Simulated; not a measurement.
Z-matrix (Å, degrees):
```
C
C 1 1.520
H 1 1.094 2 111.2
H 1 1.092 2 111.7 3 120.4
H 1 1.092 2 111.1 3 -119.9
C 2 1.522 1 113.9 3 -55.9
H 2 1.094 1 109.4 3 -178.1
H 2 1.095 1 109.3 3 65.6
C 6 1.522 2 114.6 1 -64.6
H 6 1.097 2 109.7 1 57.8
H 6 1.099 2 109.5 1 173.8
C 9 1.516 6 111.8 2 179.5
O 9 1.419 6 111.5 2 -55.3
H 9 1.094 6 109.2 2 59.2
H 12 1.091 9 110.5 6 179.4
H 12 1.096 9 110.6 6 59.5
H 12 1.093 9 111.2 6 -60.0
H 13 0.962 9 107.9 6 -64.4
```

The species carries charge 0 and has multiplicity 1.

Problem. List the B3LYP/def2-TZVPP orbital energies in eV (the Gaussian-basis code of the program). (An estimate is asked.)

Solution. The calculation gave: Occupied: -520.33, -278.04, -276.61, -276.53, -276.52, -276.35, -27.88, -21.77, -20.41, -18.61, -16.88, -15.77, -13.10, -12.99, -12.53, -11.66, -11.43, -10.85, -10.42, -10.11, -9.51, -9.11, -9.06, -8.54, -7.51. Lowest empty: 0.62, 1.36, 1.57, 1.87, 2.36, 2.71, 2.89, 3.07.

B3LYP here is the variant with VWN-RPA as its local correlation; programs differ in this.
